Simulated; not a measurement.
Job for the program: R-wB97M-V/def2-TZVPPD on H2S (SMILES S) with ghost functions, monomers drawn apart or pushed together. Files ending in .json are basis or fitting sets from the Basis Set Exchange.

Input:
```yaml
crystal:
  periodic: [false, false, false]
  atoms:
    - {symbol: S, position_ang: [-1.23517103, 0.74447589, 4.78523095]}
    - {symbol: H, position_ang: [0.05882735, 0.50992723, 5.05950104]}
    - {symbol: H, position_ang: [-1.54972445, -0.56003447, 4.84830289]}
basis:
  gaussian:
    orbitals: def2-TZVPPD.json
    ghost_atoms:
      - {symbol: Cl, position_ang: [-0.23466976, 0.31584645, -0.70187454]}
      - {symbol: H, position_ang: [-0.51165338, 0.48619689, 0.55671537]}
hamiltonian:
  xc: {name: wB97M-V}
scf: {lower_state_search: off}
```

The head of its log:

```
WARN dft: RAYON_NUM_THREADS=1 ignored (pool sized by the plan → 1); use --threads N
Functional definition: wB97M-V
these checks for a lower state are left out or cut short: stability, starts, cluster_reference, orbital_swaps, neighbouring_geometries, increment
integrals: 0.08 GiB planned
811 factors; their error is unknown
integrals: 0.11 GiB planned
188 factors; integrals over basis functions are off by at most 6.5e-5 eV
mean field: 0.57 GiB planned
mean field evaluation 1: about -10867.1480 eV, gradient 1.0e1 eV
mean field evaluation 2: about -10867.4396 eV, gradient 6.8e0 eV
```

Question: Give the final energy of this run.

Answer: -399.3749 hartree.
